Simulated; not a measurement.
A set of cells, compared by their volume per atom.

Cell A: HC2F (C2/c), 24 atoms in the cell; this is a structure built by hand that this text hasn't matched to a measured one, k-point mesh 6×6×5 on the run's own vectors.
```yaml
crystal:
  lattice:
    - [3.73536, -5.73515, -0.05409]
    - [3.73536, 5.73515, -0.05409]
    - [-3.25094, 0.00000, 6.57479]
  atoms:
    - { symbol: F, position: [0.04620, 0.27881, 0.99503] }
    - { symbol: C, position: [0.27323, 0.38841, 0.12216] }
    - { symbol: C, position: [0.37857, 0.62143, 0.25000] }
    - { symbol: C, position: [0.61159, 0.72677, 0.37784] }
    - { symbol: F, position: [0.72119, 0.95380, 0.50497] }
    - { symbol: C, position: [0.73894, 0.61195, 0.38210] }
    - { symbol: C, position: [0.62070, 0.37930, 0.25000] }
    - { symbol: F, position: [0.73897, 0.26103, 0.25000] }
    - { symbol: C, position: [0.38805, 0.26106, 0.11790] }
    - { symbol: H, position: [0.28388, 0.71612, 0.25000] }
    - { symbol: H, position: [0.92130, 0.69960, 0.48329] }
    - { symbol: H, position: [0.30040, 0.07870, 0.01671] }
    - { symbol: F, position: [0.95380, 0.72119, 0.00497] }
    - { symbol: C, position: [0.72677, 0.61159, 0.87784] }
    - { symbol: C, position: [0.62143, 0.37857, 0.75000] }
    - { symbol: C, position: [0.38841, 0.27323, 0.62216] }
    - { symbol: F, position: [0.27881, 0.04620, 0.49503] }
    - { symbol: C, position: [0.26106, 0.38805, 0.61790] }
    - { symbol: C, position: [0.37930, 0.62070, 0.75000] }
    - { symbol: F, position: [0.26103, 0.73897, 0.75000] }
    - { symbol: C, position: [0.61195, 0.73894, 0.88210] }
    - { symbol: H, position: [0.71612, 0.28388, 0.75000] }
    - { symbol: H, position: [0.07870, 0.30040, 0.51671] }
    - { symbol: H, position: [0.69960, 0.92130, 0.98329] }
```

Cell B: HC2F (Pbcn), 48 atoms in the cell; this is a structure built by hand that this text hasn't matched to a measured one, k-point mesh 4×4×5 on the run's own vectors.
```xyz
48
Lattice="8.5583 0.0000 0.0000 0.0000 9.7619 0.0000 0.0000 0.0000 6.8445" Properties=species:S:1:pos:R:3 pbc="T T T"
F      6.4190     2.7928     2.6786
C      6.4190     1.4367     2.6787
C      7.5068     0.7795     2.1166
C      7.4744     9.1527     2.1476
F      8.5309     8.4770     1.6368
C      6.4190     8.4207     2.6792
C      5.3636     9.1528     3.2105
F      4.3071     8.4774     3.7216
C      5.3312     0.7797     3.2410
H      8.3498     1.3207     1.6953
H      6.4190     7.3343     2.6793
H      4.4882     1.3210     3.6623
F      2.1393     6.9691     6.1009
C      2.1393     8.3251     6.1009
C      1.0515     8.9824     5.5388
C      1.0840     0.6092     5.5698
F      0.0274     1.2848     5.0591
C      2.1393     1.3412     6.1014
C      3.1947     0.6090     6.6327
F      4.2512     1.2845     0.2993
C      3.2271     8.9822     6.6633
H      0.2085     8.4411     5.1175
H      2.1393     2.4275     6.1016
H      4.0701     8.4408     0.2400
F      6.4184     7.6737     6.1009
C      6.4185     6.3177     6.1009
C      5.3307     5.6604     5.5388
C      5.3631     4.2717     5.5698
F      4.3066     3.5961     5.0591
C      6.4185     3.5398     6.1014
C      7.4739     4.2719     6.6327
F      8.5304     3.5965     0.2993
C      7.5063     5.6606     6.6633
H      4.4877     6.2016     5.1175
H      6.4185     2.4534     6.1016
H      8.3492     6.2020     0.2400
F      2.1399     2.0882     2.6786
C      2.1398     3.4442     2.6787
C      3.2276     4.1014     2.1166
C      3.1952     5.4901     2.1476
F      4.2517     6.1658     1.6368
C      2.1398     6.2221     2.6792
C      1.0844     5.4899     3.2105
F      0.0279     6.1654     3.7216
C      1.0520     4.1013     3.2410
H      4.0706     3.5602     1.6953
H      2.1398     7.3085     2.6793
H      0.2091     3.5599     3.6623
```

Plane-wave PAW calculations with the program, its default PAW set. Each column's cells are at rest at that level. Cells are local rest points, mostly with their start's symmetry. Larger cells are relaxed from a start prepared with the learned potential CHGNet, on a coarser mesh till forces fall under 0.03 eV/Å, which some starts already meet. The meshes named are those of the closing points.

Values (Å³):

| cell | PBE+D3(BJ) | r2SCAN+D4 (own geometry) |
|---|---|---|
| A | 11.65 | 11.09 |
| B | 11.91 | 11.19 |

With PBE+D3(BJ) the value of B exceeds that of A by 0.26 Å³. With r2SCAN+D4 (own geometry) the value of B exceeds that of A by 0.1 Å³.
